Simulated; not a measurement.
Born–Oppenheimer molecular dynamics of C$_{4}$H$_{8}$OS (14 atoms, charge 0, multiplicity 1). It starts from a relaxed structure.

Method: RKS BHLYP/STO-3G.

```yaml
ensemble: NVE (Milne-controlled integrator)
time_step: 0.5 fs
steps_asked: 500
starting_velocities_drawn_for: 500 K
seed: 674016
```

Frames 0.5 fs apart, positions in Å, forces in eV/Å.

Velocities at 85 fs (Å/ps):

```
C -0.12 2.08 4.59
C -0.26 -0.49 -2.62
C 1.79 -0.12 -0.08
O 0.49 2.97 1.42
C -5.91 -2.64 -1.31
S 0.54 -1.89 -0.73
H 19.70 11.37 -9.32
H 0.31 -6.04 1.91
H -16.96 -7.49 -2.41
H 0.13 -0.86 16.97
H 1.50 -24.51 -19.40
H 28.11 22.32 7.09
H -10.84 17.67 -8.38
H 6.66 14.15 7.24
```

```xyz
14
Properties=species:S:1:pos:R:3:forces:R:3 time_fs=85 energy_less_start_eV=0.480 T=191
C 0.464 -1.837 -0.112 2.32 -0.50 -0.89
C 0.780 -0.382 0.218 -1.12 1.06 -0.04
C -0.043 0.561 -0.658 0.53 1.20 -0.92
O -1.478 0.621 -0.753 -0.60 0.17 0.60
C -0.778 1.795 -0.219 -0.76 -2.90 2.58
S -1.024 2.269 1.504 -0.23 -0.59 0.11
H -0.571 -1.984 -0.132 -2.25 -0.27 0.08
H 0.849 -2.111 -1.111 -0.19 0.37 0.44
H 0.896 -2.552 0.576 0.22 -0.02 0.49
H 0.642 -0.090 1.251 -0.36 -0.47 0.70
H 1.761 -0.046 -0.029 1.59 -0.52 -0.15
H 0.429 0.723 -1.621 0.32 -0.35 -0.66
H -0.814 2.645 -0.805 0.27 2.37 -2.14
H -1.496 1.056 1.902 0.24 0.44 -0.19
14
Properties=species:S:1:pos:R:3:forces:R:3 time_fs=85.5 energy_less_start_eV=0.445 T=213
C 0.464 -1.836 -0.110 2.56 -0.52 -1.06
C 0.779 -0.382 0.217 -1.06 1.11 0.38
C -0.042 0.561 -0.658 0.62 1.32 -1.08
O -1.478 0.622 -0.752 -0.60 0.04 0.49
C -0.781 1.793 -0.220 -0.71 -2.17 2.21
S -1.024 2.269 1.504 -0.15 -0.34 0.07
H -0.564 -1.978 -0.136 -2.65 -0.33 0.08
H 0.849 -2.114 -1.110 -0.18 0.40 0.49
H 0.888 -2.556 0.575 0.28 -0.03 0.57
H 0.641 -0.091 1.260 -0.25 -0.53 0.27
H 1.763 -0.059 -0.038 1.53 -0.46 -0.08
H 0.444 0.734 -1.618 0.15 -0.41 -0.51
H -0.819 2.656 -0.811 0.30 1.72 -1.69
H -1.493 1.063 1.905 0.15 0.21 -0.14
14
Properties=species:S:1:pos:R:3:forces:R:3 time_fs=86 energy_less_start_eV=0.396 T=244
C 0.465 -1.835 -0.108 2.41 -0.58 -1.14
C 0.779 -0.382 0.216 -0.85 1.16 0.75
C -0.041 0.562 -0.658 0.75 1.42 -1.26
O -1.477 0.624 -0.752 -0.59 -0.08 0.37
C -0.784 1.791 -0.220 -0.66 -1.23 1.68
S -1.024 2.268 1.504 -0.06 -0.06 0.02
H -0.563 -1.974 -0.141 -2.68 -0.34 0.08
H 0.848 -2.115 -1.107 -0.15 0.40 0.48
H 0.880 -2.560 0.576 0.31 -0.02 0.61
H 0.640 -0.093 1.270 -0.14 -0.58 -0.15
H 1.770 -0.073 -0.049 1.31 -0.43 0.04
H 0.458 0.744 -1.616 -0.04 -0.47 -0.33
H -0.823 2.672 -0.822 0.33 0.86 -1.09
H -1.489 1.071 1.909 0.06 -0.05 -0.07
14
Properties=species:S:1:pos:R:3:forces:R:3 time_fs=86.5 energy_less_start_eV=0.353 T=272
C 0.466 -1.834 -0.106 1.88 -0.70 -1.13
C 0.778 -0.382 0.215 -0.51 1.20 1.03
C -0.040 0.562 -0.659 0.89 1.51 -1.44
O -1.477 0.625 -0.751 -0.59 -0.22 0.27
C -0.788 1.789 -0.219 -0.60 -0.24 1.10
S -1.024 2.267 1.503 0.03 0.23 -0.03
H -0.569 -1.970 -0.145 -2.32 -0.31 0.09
H 0.847 -2.116 -1.103 -0.09 0.38 0.41
H 0.874 -2.563 0.578 0.32 0.02 0.61
H 0.639 -0.097 1.279 -0.04 -0.61 -0.52
H 1.779 -0.088 -0.058 0.97 -0.41 0.19
H 0.473 0.752 -1.615 -0.24 -0.52 -0.14
H -0.827 2.689 -0.835 0.35 -0.03 -0.45
H -1.485 1.079 1.911 -0.04 -0.31 0.00
14
Properties=species:S:1:pos:R:3:forces:R:3 time_fs=87 energy_less_start_eV=0.333 T=285
C 0.468 -1.833 -0.105 1.05 -0.84 -1.03
C 0.778 -0.381 0.214 -0.09 1.21 1.20
C -0.038 0.563 -0.660 1.02 1.58 -1.58
O -1.477 0.626 -0.750 -0.59 -0.35 0.16
C -0.791 1.787 -0.219 -0.52 0.66 0.56
S -1.023 2.266 1.503 0.11 0.51 -0.07
H -0.580 -1.967 -0.149 -1.67 -0.24 0.12
H 0.846 -2.116 -1.099 -0.01 0.34 0.27
H 0.868 -2.567 0.582 0.31 0.08 0.58
H 0.638 -0.102 1.288 0.05 -0.60 -0.81
H 1.791 -0.104 -0.068 0.54 -0.39 0.36
H 0.487 0.760 -1.615 -0.42 -0.56 0.03
H -0.829 2.707 -0.850 0.37 -0.83 0.13
H -1.481 1.086 1.915 -0.14 -0.56 0.08
14
Properties=species:S:1:pos:R:3:forces:R:3 time_fs=87.5 energy_less_start_eV=0.343 T=279
C 0.469 -1.833 -0.103 0.07 -0.99 -0.86
C 0.777 -0.380 0.213 0.37 1.16 1.27
C -0.037 0.565 -0.661 1.12 1.63 -1.66
O -1.478 0.628 -0.749 -0.57 -0.48 0.06
C -0.794 1.785 -0.218 -0.43 1.41 0.10
S -1.023 2.265 1.503 0.18 0.75 -0.11
H -0.595 -1.965 -0.152 -0.87 -0.17 0.15
H 0.845 -2.115 -1.093 0.07 0.28 0.10
H 0.862 -2.571 0.587 0.28 0.17 0.51
H 0.637 -0.109 1.294 0.11 -0.57 -1.01
H 1.804 -0.120 -0.076 0.09 -0.35 0.53
H 0.500 0.766 -1.615 -0.58 -0.59 0.16
H -0.831 2.722 -0.864 0.37 -1.48 0.62
H -1.477 1.092 1.918 -0.22 -0.77 0.14
14
Properties=species:S:1:pos:R:3:forces:R:3 time_fs=88 energy_less_start_eV=0.378 T=256
C 0.471 -1.833 -0.102 -0.92 -1.12 -0.64
C 0.776 -0.379 0.213 0.81 1.06 1.24
C -0.035 0.566 -0.662 1.18 1.66 -1.68
O -1.478 0.629 -0.748 -0.55 -0.61 -0.03
C -0.798 1.783 -0.217 -0.31 1.97 -0.26
S -1.023 2.264 1.502 0.22 0.93 -0.12
H -0.612 -1.963 -0.156 -0.03 -0.10 0.19
H 0.844 -2.113 -1.087 0.17 0.20 -0.10
H 0.858 -2.574 0.593 0.24 0.28 0.41
H 0.636 -0.117 1.298 0.16 -0.50 -1.10
H 1.817 -0.138 -0.084 -0.34 -0.30 0.69
H 0.512 0.770 -1.614 -0.71 -0.60 0.24
H -0.832 2.734 -0.876 0.36 -1.95 0.99
H -1.474 1.096 1.921 -0.27 -0.92 0.17
14
Properties=species:S:1:pos:R:3:forces:R:3 time_fs=88.5 energy_less_start_eV=0.424 T=227
C 0.473 -1.833 -0.101 -1.80 -1.22 -0.40
C 0.776 -0.378 0.213 1.20 0.90 1.11
C -0.033 0.568 -0.664 1.19 1.67 -1.61
O -1.478 0.630 -0.747 -0.52 -0.73 -0.12
C -0.802 1.781 -0.217 -0.18 2.34 -0.51
S -1.022 2.263 1.502 0.23 1.03 -0.11
H -0.629 -1.961 -0.159 0.72 -0.04 0.23
H 0.844 -2.111 -1.082 0.25 0.11 -0.30
H 0.854 -2.577 0.601 0.19 0.39 0.29
H 0.635 -0.126 1.299 0.19 -0.41 -1.09
H 1.829 -0.157 -0.089 -0.72 -0.21 0.82
H 0.522 0.774 -1.612 -0.80 -0.60 0.26
H -0.832 2.742 -0.886 0.33 -2.25 1.25
H -1.472 1.098 1.925 -0.29 -0.99 0.18
14
Properties=species:S:1:pos:R:3:forces:R:3 time_fs=89 energy_less_start_eV=0.463 T=202
C 0.474 -1.833 -0.100 -2.53 -1.27 -0.17
C 0.776 -0.377 0.213 1.50 0.68 0.90
C -0.030 0.570 -0.666 1.14 1.65 -1.47
O -1.479 0.632 -0.746 -0.47 -0.85 -0.20
C -0.806 1.780 -0.216 -0.03 2.53 -0.67
S -1.022 2.262 1.502 0.21 1.04 -0.06
H -0.645 -1.959 -0.161 1.33 0.00 0.26
H 0.844 -2.108 -1.077 0.33 0.02 -0.47
H 0.850 -2.578 0.609 0.15 0.50 0.17
H 0.635 -0.136 1.298 0.20 -0.29 -0.97
H 1.840 -0.176 -0.093 -1.01 -0.10 0.92
H 0.530 0.775 -1.610 -0.84 -0.57 0.22
H -0.832 2.744 -0.893 0.29 -2.37 1.40
H -1.470 1.097 1.929 -0.28 -0.96 0.16
14
Properties=species:S:1:pos:R:3:forces:R:3 time_fs=89.5 energy_less_start_eV=0.480 T=190
C 0.475 -1.833 -0.099 -3.05 -1.28 0.01
C 0.776 -0.375 0.213 1.69 0.41 0.62
C -0.028 0.573 -0.669 1.03 1.60 -1.25
O -1.479 0.633 -0.745 -0.41 -0.96 -0.28
C -0.809 1.780 -0.216 0.14 2.55 -0.73
S -1.022 2.262 1.501 0.16 0.97 0.01
H -0.657 -1.958 -0.163 1.78 0.02 0.27
H 0.845 -2.106 -1.074 0.38 -0.05 -0.59
H 0.847 -2.579 0.617 0.11 0.58 0.05
H 0.635 -0.147 1.294 0.19 -0.15 -0.76
H 1.848 -0.195 -0.095 -1.20 0.03 0.98
H 0.536 0.776 -1.607 -0.83 -0.52 0.11
H -0.830 2.740 -0.897 0.25 -2.33 1.44
H -1.468 1.095 1.934 -0.23 -0.86 0.11
14
Properties=species:S:1:pos:R:3:forces:R:3 time_fs=90 energy_less_start_eV=0.470 T=197
C 0.475 -1.834 -0.098 -3.36 -1.25 0.13
C 0.776 -0.373 0.214 1.78 0.12 0.28
C -0.025 0.576 -0.672 0.86 1.53 -0.95
O -1.480 0.633 -0.744 -0.34 -1.06 -0.34
C -0.813 1.780 -0.215 0.30 2.40 -0.69
S -1.022 2.261 1.501 0.09 0.82 0.11
H -0.666 -1.956 -0.164 2.04 0.02 0.28
H 0.847 -2.103 -1.072 0.39 -0.12 -0.63
H 0.844 -2.578 0.625 0.08 0.64 -0.06
H 0.636 -0.158 1.289 0.16 0.00 -0.47
H 1.854 -0.214 -0.094 -1.27 0.17 0.99
H 0.540 0.775 -1.605 -0.78 -0.46 -0.05
H -0.828 2.731 -0.898 0.20 -2.13 1.37
H -1.468 1.090 1.939 -0.16 -0.68 0.03
14
Properties=species:S:1:pos:R:3:forces:R:3 time_fs=90.5 energy_less_start_eV=0.433 T=221
C 0.474 -1.835 -0.098 -3.45 -1.17 0.15
C 0.777 -0.372 0.214 1.75 -0.18 -0.09
C -0.022 0.579 -0.675 0.65 1.44 -0.60
O -1.480 0.634 -0.744 -0.25 -1.15 -0.40
C -0.817 1.780 -0.215 0.47 2.07 -0.54
S -1.021 2.260 1.500 0.00 0.62 0.22
H -0.669 -1.954 -0.164 2.12 0.00 0.27
H 0.849 -2.101 -1.071 0.38 -0.16 -0.58
H 0.841 -2.575 0.634 0.06 0.66 -0.15
H 0.637 -0.169 1.282 0.12 0.15 -0.12
H 1.856 -0.233 -0.091 -1.23 0.32 0.97
H 0.542 0.773 -1.602 -0.69 -0.38 -0.25
H -0.826 2.717 -0.895 0.15 -1.77 1.19
H -1.468 1.083 1.944 -0.07 -0.45 -0.06
```

Of the whole run (250 fs, mean temperature of the second half 245 K): The conserved energy stayed within 0.069 meV per atom of its start (net change -0.011 meV per atom), so the integration is sound. Over the second half the temperature averaged 0.49 of the 500 K drawn at the start: a run that starts near a minimum puts about half its kinetic energy into the potential. A run of 0.25 ps of so small a system gives no equilibrium averages. Limits of this set-up: minimal basis.

Run time: 17 min on 1 thread of Arm Neoverse V2 (shared host), peak memory 0.086 GiB.
